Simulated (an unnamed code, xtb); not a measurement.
# Isomers of C2HFN+ in order of energy

4 gas-phase structures of C2HFN+, found in a search over its isomers (lower ones may exist). Each was relaxed with GFN2-xTB:

A. `N#C[CH+]F`, a singlet
B. `N=C=[C+]F`, a singlet
C. `[C+]#[N+][CH-]F`, a singlet
D. `[CH+]=[N+]=[C-]F`, a singlet

Problem. Which do you expect lowest at r2SCAN-D4/def2-SVP, and how would the others follow?

Solution. Calculated order at r2SCAN-D4/def2-SVP: A (0.0), C (9.9), D (110.8), B (118.1) kJ/mol.

Energies above the lowest of each column, in kJ/mol; the last columns are at PBE-D3(BJ)/def2-SVP geometries and were run for some of them only (a dash: not run or not comparable):

| structure | GFN2-xTB | HF/STO-3G | r2SCAN-D4/def2-SVP | PBE-D3(BJ)/def2-SVP | CCSD(T)/def2-TZVPP |
| --- | --- | --- | --- | --- | --- |
| A | 0.0 | 0.0 | 0.0 | 0.0 | 0.0 |
| C | 33.9 | 3.7 | 9.9 | 19.3 | 13.7 |
| D | 8.7 | 161.7 | 110.8 | – | – |
| B | 12.1 | 176.1 | 118.1 | – | – |

Every level run on A puts it lowest or level with the lowest. Frequencies (PBE-D3(BJ)/def2-SVP) were run for A, C alone. Large T1 diagnostics make some coupled-cluster values less sure.

Over these structures GFN2-xTB departs from r2SCAN-D4/def2-SVP by 58.0 kJ/mol on average once a common shift is removed. The r2SCAN-D4/def2-SVP energy: about 1.9 s on a shared host (unnamed code).

Hardware for the timed runs behind this: one thread of Intel Xeon at 2.5 GHz (Skylake/Cascade Lake). The machines were shared, and the unnamed code was a development build.
